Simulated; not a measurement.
Interaction energy ladder

The pair of C₂H₂ (SMILES C#C, atoms 1–4) and SO₂ (SMILES O=S=O, atoms 5–7), both closed shells, in one local arrangement (a lower one may exist), relaxed at PBE0-D4/def2-TZVP:

```
atom    x (Å)    y (Å)    z (Å)
  C1   0.2867  -0.4250  -1.4468
  C2  -0.2738   0.6312  -1.3691
  H3   0.7779  -1.3681  -1.5140
  H4  -0.7792   1.5665  -1.2981
  O5  -0.7808   0.8400   2.0205
  S6   0.4076   0.0908   1.7411
  O7   0.3614  -1.3354   1.8665
```

Basis: def2-TZVPPD, with def2-QZVPPD for the basis limit; cores frozen in the correlated methods. B3LYP uses VWN-RPA correlation. Extrapolation: Hartree–Fock as exp(−7.88 √X), correlation as X^−2.97. Interaction energies count from these two fragments, frozen as in the pair, with the counterpoise correction; negative means bound.

Problem. What is the interaction energy by CCSD(T) at an estimated basis limit (MP2 extrapolated from triple and quadruple zeta, plus CCSD(T) − MP2 in triple zeta)? (An estimate is asked for; the value comes from the calculation.)

Solution. The calculation gives: -10.0 kJ/mol. Hartree–Fock alone gives -1.9 kJ/mol at the basis limit. It counts from the two fragments frozen as in the pair.

The same quantity by other methods in triple zeta, and each one's difference from that estimate:
| method | E_int (kJ/mol) | difference |
| --- | --- | --- |
| PBE-D4 | -13.3 | -3.3 |
| revPBE-D4 | -13.0 | -2.9 |
| BLYP-D4 | -12.3 | -2.3 |
| r2SCAN-D4 | -13.1 | -3.1 |
| B97M-V | -11.9 | -1.9 |
| PBE0-D4 | -13.2 | -3.1 |
| B3LYP-D4 | -12.7 | -2.7 |
| HSE06-D4 | -13.1 | -3.0 |
| wB97X-V | -11.0 | -1.0 |
| wB97M-V | -11.4 | -1.4 |
| B2PLYP | -5.2 | 4.8 |
| HF | -1.7 | 8.3 |
| MP2 | -8.5 | 1.6 |
| CCSD | -6.3 | 3.7 |
| CCSD(T) | -7.4 | 2.6 |
Differences are method less estimate.

Basis-set superposition shift (counterpoise-corrected less uncorrected): CCSD(T) 2.2; MP2 2.2; HF 0.3; PBE0-D4 0.4; wB97M-V 0.4 kJ/mol.

No T1 diagnostic of these runs exceeds 0.022. The restricted Hartree–Fock reference is unstable towards an unrestricted one at one or more of these structures.

For scale, one of the runs: CCSD(T)/def2-TZVPPD, 239 basis functions, launched by `dft run in.yaml --threads 4 --pin off --events-out ev --progress --plain --max-ram 9574MiB`. The run took 68 s on 4 CPU threads of an Intel Xeon Platinum 8124M (shared host), with 4.6 GiB of host memory at its peak.
